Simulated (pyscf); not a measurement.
5 gas-phase steps of one pattern: addition across a multiple bond or ene-type step on the singlet surface, Cl–H or F–H broken and Cl–Nb + H–O or Cl–Ta + H–O or F–Nb + H–O or F–Ta + H–O formed. Structures and frequencies: ωB97X-D3(BJ)/def2-SVP in PySCF. Electronic energies in kcal/mol, between the relaxed ends of the descent from the saddle (adducts or complexes of the species named), with the reactant end as zero; ΔE‡ and ΔE at ωB97X-D3(BJ)/def2-TZVP. Rows were drawn at random from the steps of this pattern with a verified saddle, stable references and a bound adduct at one end at least.

```json
[
 {"row": "1", "step": "O=Ta(F)(F)–F (SMILES [O]=[Ta]([F])([F])[F]) + HF (SMILES F) -> HO–Ta(F)(F)(F)–F (SMILES [OH][Ta]([F])([F])([F])[F])", "ΔE": "-27.1", "ΔE‡": "5.5"},
 {"row": "2", "step": "O=Ta(OH)(OH)–OH (SMILES [O]=[Ta]([OH])([OH])[OH]) + HF (SMILES F) -> HO–Ta(OH)(OH)(OH)–F (SMILES [OH][Ta]([OH])([OH])([OH])[F])", "ΔE": "-23.5", "ΔE‡": "?"},
 {"row": "3", "step": "O=Ta(Cl)(Cl)–Cl (SMILES [O]=[Ta]([Cl])([Cl])[Cl]) + HCl (SMILES Cl) → HO–Ta(Cl)(Cl)(Cl)–Cl (SMILES [OH][Ta]([Cl])([Cl])([Cl])[Cl])", "ΔE": "-16.7", "ΔE‡": "8.1"},
 {"row": "4", "step": "O=Nb(F)(F)–F (SMILES [O]=[Nb]([F])([F])[F]) + HF (SMILES F) -> HO–Nb(F)(F)(F)–F (SMILES [OH][Nb]([F])([F])([F])[F])", "ΔE": "-15.5", "ΔE‡": "11.3"},
 {"row": "5", "step": "O=Nb(F)(F)–F (SMILES [O]=[Nb]([F])([F])[F]) + HCl (SMILES Cl) → HO–Nb(F)(F)(F)–Cl (SMILES [OH][Nb]([F])([F])([F])[Cl])", "ΔE": "-12.3", "ΔE‡": "10.6"}
]
```

Q: From a straight line through the complete rows, estimate the missing barrier and say how far the line can be trusted.

A: Over the 4 complete rows the means are -17.9 (ΔE) and 8.9 (ΔE‡); least squares gives b = 0.37 and a = 15.5 kcal/mol, with residuals of 1.0 kcal/mol (root mean square; largest 1.5, row 4). For row 2: 15.5 + 0.37 × (-23.5) = 6.8 kcal/mol. The computed barrier is 4.2 kcal/mol, 2.6 under the line. The scatter is small against the spread of the barriers, so the line catches the trend, but it rests on only 4 points of mixed metals and halides, and it misses row 2 by more than its largest residual: trust it for a rough estimate only. Each barrier is that of the saddle found. Elements past Kr carry the def2 core potentials, without spin-orbit coupling.
